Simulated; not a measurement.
Reaction: C3H2N (SMILES C=[C]C#N, doublet) → C3H2N (SMILES C(C=[CH])#N, doublet)
Each species at its own B3LYP-D3(BJ)/def2-TZVP minimum.

Property: isomerisation energy (electronic), in kJ/mol. UHF or UKS for unpaired electrons; spin-orbit terms are left out. CBS(X,Y): correlation extrapolated as X^-3, Hartree-Fock from the larger set. A bracket is a step between two methods taken in the basis named. Functionals run without relativity, which enters their misses. Double hybrids freeze cores in their MP2 part. 'core' is core correlation in cc-pwCVTZ, 'X2C' scalar relativity in cc-pVTZ-DK, both at CCSD(T). The UHF reference of C3H2N (C=[C]C#N, doublet) is spin-contaminated (<S^2> up to 0.63 over the pure value in the sets run). The UHF reference of C3H2N ([CH]=CC#N, doublet) is spin-contaminated (<S^2> up to 0.38 over the pure value in the sets run).

CCSD(T)/CBS(cc-pVTZ,cc-pVQZ) + [CCSDT(Q) - CCSD(T)]/cc-pVDZ + core + X2C gives 26.7 kJ/mol.

Question: How far off this value is PBE/def2-TZVPD, in which direction, and which of these levels come nearer: B3LYP/def2-TZVPD, PBE0/def2-TZVPD, B2PLYP/def2-TZVPD, CCSD(T)/CBS(cc-pVTZ,cc-pVQZ) + core + X2C?

Answer: PBE gives 51.9 kJ/mol, 25.2 kJ/mol above it. Differences of the others: B3LYP/def2-TZVPD 17.9; PBE0/def2-TZVPD 13.8; B2PLYP/def2-TZVPD 4.2; CCSD(T)/CBS(cc-pVTZ,cc-pVQZ) + core + X2C -3.4 kJ/mol. Nearer than PBE: B3LYP/def2-TZVPD, PBE0/def2-TZVPD, B2PLYP/def2-TZVPD, CCSD(T)/CBS(cc-pVTZ,cc-pVQZ) + core + X2C.
